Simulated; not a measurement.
This script makes the interaction energy of a dimer with the counterpoise correction of CH2O2, SMILES O=CO with the program through its Python package.

Script `dimer_ch2o2.py`:
```python
'''Binding of a CH2O2 dimer at a trial geometry.'''

import dft as az

FIRST = [
    ('O', (-0.3637, -0.3978, 1.2242)),
    ('C', (-0.2626, -0.3409, 0.0047)),
    ('O', (0.4389, 0.6097, -0.6176)),
    ('H', (-0.5985, -1.0451, -0.7213)),
    ('H', (0.7858, 1.174, 0.11)),
]
SECOND = [
    ('O', (-1.7188, -3.2281, -1.6618)),
    ('C', (-2.8394, -3.104, -2.1409)),
    ('O', (-3.8406, -2.5073, -1.4893)),
    ('H', (-3.1666, -3.3339, -3.1287)),
    ('H', (-3.4503, -2.2496, -0.6236)),
]

def energy(atoms, ghosts=()):
    molecule = az.Crystal.molecule()
    for symbol, xyz in atoms:
        molecule = molecule.atom(symbol, xyz)
    calc = (
        molecule.calculation()
        .basis(gaussian='cc-pVDZ')
        .functional('r2SCAN')
    )
    deck = calc.input()
    if ghosts:
        deck = deck.set(az.key.basis.gaussian.ghost_atoms, [{'symbol': s, 'position_ang': list(xyz)} for s, xyz in ghosts])
    return az.Session.from_dict(deck).plan().execute().report['free_energy_ev']

# monomers in their own basis and in the basis of the dimer
both = energy(FIRST + SECOND)
alone = energy(FIRST) + energy(SECOND)
ghosted = energy(FIRST, SECOND) + energy(SECOND, FIRST)
print(f'dimer {both:.6f} eV')
print(f'interaction, uncorrected   {96.485332 * (both - alone):8.3f} kJ/mol')
print(f'interaction, counterpoise  {96.485332 * (both - ghosted):8.3f} kJ/mol')
print(f'basis-set superposition    {96.485332 * (alone - ghosted):8.3f} kJ/mol')
```

How large is the interaction at this pose, and how much of it is basis-set superposition?

Uncorrected it is -9.658 kJ/mol, with the counterpoise correction -5.578 kJ/mol; the difference, 4.08 kJ/mol, is the superposition error.

What the script printed:

Output of `python dimer_ch2o2.py`:
```text
dimer -10322.899363 eV
interaction, uncorrected     -9.658 kJ/mol
interaction, counterpoise    -5.578 kJ/mol
basis-set superposition       4.080 kJ/mol
```

The settings weren't tested for convergence. The dimer is a generated trial pose of unrelaxed monomers, not a minimum, so the figure is no binding energy, and the basis set is small. This level lacks the dispersion part of the attraction (electrostatics and induction are there), which can decide the sign where the interaction is weak. It ran for 17 s on 1 thread of Arm Neoverse V1, with other jobs on the host, peak memory 0.2 GiB.
